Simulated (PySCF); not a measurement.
Identify the unknown among the candidates.

All candidates are C5H8.

* Rotational structure: rotational constants A, B, C: 20.555, 2.070, 1.950 GHz [PBE0-D3(BJ)/def2-SVP]
* Dipole: 0.06 D [B3LYP/def2-SVPD]
* UV, first state: lowest singlet excitation: 6.25 eV (198 nm, f = 0.001) [TDDFT B3LYP/def2-SVPD]
* Polarisability: 63.4 au [B3LYP/def2-SVPD]

The electronic properties come from PySCF, for the isolated species, density fitting. Levels stand in brackets. Geometry: PBE0-D3(BJ)/def2-SVP; no solvent, vibrations or thermal averaging.

**Question.** Which candidate is it?
A. `CC1=C[C@@H]1C`
B. `CC#CCC`
C. `C1CC12CC2`
D. `C=CC1CC1`

**Answer.** B. It is `CC#CCC`. Numbering: `[CH3:1][C:2]#[C:3][CH2:4][CH3:5]`. Its formula, C5H8, gives 2 degrees of unsaturation: 0 rings and 2 π bonds in the structure found. By its constants the optimised geometry is an asymmetric top.

The others, at the same levels:
- `C=CC1CC1` fails: its computed lowest singlet excitation is 6.62 eV (187 nm, f = 0.228) (against 6.25 eV), static isotropic polarisability is 60.0 au (against 63.4 au) and rotational constant A is 11.584 GHz (against 20.555 GHz).
- `CC1=C[C@@H]1C` fails: its computed static isotropic polarisability is 60.6 au (against 63.4 au), rotational constant A is 9.782 GHz (against 20.555 GHz) and smallest rotational constant is 3.013 GHz (against 1.950 GHz).
- `C1CC12CC2` fails: its computed lowest singlet excitation is 7.46 eV (166 nm, f = 0.011) (against 6.25 eV) and static isotropic polarisability is 57.8 au (against 63.4 au).

Each candidate is one conformer, not necessarily the lowest. The conformers computed, where there is a choice (atom-mapped SMILES and torsion angles):
- `[CH2:1]=[CH:2][CH:3]1[CH2:4][CH2:5]1`: C1–C2–C3–C4 -14°

Wall time of the runs with 13 atoms in the input: PBE0-D3(BJ)/def2-SVP geometry optimisation (3 runs), 33 to 67 s each; TDDFT B3LYP/def2-SVPD (4 runs), 44 to 65 s each. They ran on one thread (processor not recorded). This isn't a like-for-like benchmark.
